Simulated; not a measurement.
Consider the formal hydrolysis of a C–N bond: `N=C(N)CO` + H₂O → `N=C(O)CO` + NH₃.

Computed with an electronic-structure code on PBE0-D4/def2-TZVP structures; ΔE is electronic, products minus reactants. CBS: MP2 limit from def2 TZ/QZ plus the TZ coupled-cluster correction, frozen cores. This one scheme is used for every species. DFT in def2-TZVPP. Each species was taken in one conformer, which may not be the lowest.

`N=C(N)CO`:

Cartesian coordinates in Å:
```
N 0.417 0.821 -1.614
C 0.257 0.449 -0.406
N 0.348 1.327 0.626
C 0.038 -0.984 0.038
O -0.744 -1.107 1.208
H 0.336 0.028 -2.244
H 0.001 1.041 1.524
H 0.379 2.306 0.403
H -0.386 -1.551 -0.798
H 1.010 -1.422 0.280
H -1.657 -0.908 0.984
```

H₂O:

Cartesian coordinates in Å:
```
O 0.388 0.012 -0.022
H -0.243 0.444 -0.601
H -0.145 -0.456 0.623
```

`N=C(O)CO`:

Z-matrix (Å, degrees):
```
C
O 1 1.402
C 1 1.506 2 113.4
H 1 1.091 2 107.5 3 120.8
H 1 1.101 2 111.5 3 -121.4
H 2 0.962 1 107.7 3 46.7
O 3 1.346 1 110.7 2 -41.6
N 3 1.260 1 129.1 2 140.8
H 7 0.967 3 106.7 1 -179.6
H 8 1.015 3 111.5 1 -3.8
```

NH₃:

```xyz
4

N     0.138   -0.090   -0.229
H    -0.159   -0.860    0.358
H     0.714    0.515    0.343
H    -0.693    0.435   -0.472
```

```csv
species,PBE0 energy (Eh)
`N=C(N)CO`,-264.35331
H₂O,-76.38081
`N=C(O)CO`,-284.21613
NH₃,-56.51575
```

Task: Work out ΔE.

Result: ΔE = (-284.21613) + (-56.51575) − (-264.35331) − (-76.38081) = 0.00224 Eh = +5.9 kJ/mol. CCSD(T)/CBS gives +8.0 kJ/mol.

Largest T1 diagnostic among the species: 0.013.

In def2-TZVPP, CCSD(T) changes the Hartree–Fock value by +5.9 kJ/mol (the triples alone add +0.5 kJ/mol) and MP2 changes it by +10.8 kJ/mol. The D4 term adds +3.1 kJ/mol with B3LYP and +1.7 kJ/mol with PBE0; it sums over pairs of atoms, weighted by their polarisabilities, and B3LYP, whose exchange is more repulsive, gets the larger term.

B3LYP here is the variant with VWN-RPA as its local correlation; programs differ in this.

Wall times of runs on species here (3 to 11 atoms): PBE0-D4/def2-TZVPP single point (4 runs), 0.2 to 1.9 s each; PBE0-D4/def2-TZVP vibrational analysis (3 runs), 0.8 to 98 s each; PBE0-D4/def2-TZVP relaxation (4 runs), 0.8 to 31 s each; CCSD(T)/def2-TZVPP single point (4 runs), 0.3 s to 1.9 min each. They ran on 2 to 4 threads of various AMD EPYC and Arm Neoverse processors (where recorded). Some hosts were shared with other jobs. The program was a development build.
